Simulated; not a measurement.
We consider CsCl-type TlCl, described by LC-ωPBE (plane waves, PAW).

Run with plane-wave cutoff 520 eV, 6×6×6 k mesh, finite displacements, scalar-relativistic PAW data made under PBE.

Cell (relaxed at this level):

```
TlCl
1.0
    3.85034     0.00000     0.00000
    0.00000     3.85034     0.00000
    0.00000     0.00000     3.85034
Tl Cl
1 1
Direct
  0.00000   0.00000   0.00000
  0.50000   0.50000   0.50000
```

**Question.** Estimate the zone-centre TO phonon frequency that the calculation returns.

**Answer.** 
- zone-centre TO phonon frequency: 43 cm⁻¹

The cell is held cubic: in this calculation it has a weakly imaginary mode at the zone-boundary point M (12i cm⁻¹), so it is not a minimum at this level.

Spin–orbit coupling is not included; it can shift volumes and moduli of such heavy elements.

Computing time: roughly 50 core-minutes.
